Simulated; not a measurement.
A nudged elastic band was laid between two geometries of CH5AlO (8 atoms, charge 0, multiplicity 1).

Theory: RKS PBE-D4/def2-SVPD.

```
movable images  : 5
climbing image  : yes
spring          : 5.0 eV/Å²
optimiser       : quadratic models (default)
start path      : through a guess of the saddle point
force threshold : 0.05 eV/Å
iteration limit : 60
end points      : relaxed
```

Initial state:

```xyz
8
Properties=species:S:1:pos:R:3
Al 0.271 -0.257 0.522
H -0.223 -0.601 2.004
C 2.122 0.075 -0.005
H 2.759 -0.819 0.163
H 2.203 0.349 -1.075
H 2.577 0.893 0.592
O -0.918 -0.168 -0.748
H -1.861 -0.319 -0.589
```

Final state:

```xyz
8
Properties=species:S:1:pos:R:3
Al -1.436 0.594 0.645
H 1.918 0.033 1.517
C 2.248 0.032 0.462
H 1.623 -0.668 -0.120
H 2.142 1.049 0.044
H 3.306 -0.280 0.409
O -1.355 -0.521 -0.664
H -1.516 -1.086 -1.429
```

What changes between the two ends?

Bonds broken: Al1–H2, Al1–C3. Bonds formed: H2–C3. CH5AlO becomes AlHO + CH4.

What energy profile does the band end with?

The forces met the threshold. The highest image is number 2 of 0 to 6, 71.6 kcal/mol above the first end and 60.6 kcal/mol above the last; the last end lies 10.9 kcal/mol above the first. Neighbouring images differ by up to 3.0 eV, so the band resolves the path poorly. A vibrational analysis at the climbing image gives one clearly imaginary mode, 1258i cm⁻¹: a first-order saddle point. The orbitals stay closed-shell, which can raise the energy where a bond breaks towards radicals; this wasn't checked here.

```csv
image,path coordinate (Å),energy (kcal/mol),Al1–H2 (Å),Al1–C3 (Å),H2–C3 (Å)
0,0.00,0.0,1.60,1.95,3.16
1,1.46,1.5,1.58,1.94,3.04
2,2.92,71.6,1.59,2.18,1.79
3,3.71,21.2,2.02,2.68,1.15
4,4.49,11.8,2.67,3.36,1.11
5,5.28,11.0,3.34,3.73,1.11
6,6.07,10.9,3.51,3.73,1.11
```

What is the geometry of the highest image?


```xyz
8
Properties=species:S:1:pos:R:3
Al -0.192 -0.086 0.760
H 1.015 0.239 1.735
C 1.919 0.036 0.209
H 2.010 -0.981 -0.232
H 1.795 0.811 -0.581
H 2.819 0.263 0.807
O -0.741 -0.503 -0.850
H -1.694 -0.626 -0.985
```

Run time: 110 s on 2 threads of Arm Neoverse V2, on a shared host, peak memory 0.13 GiB.
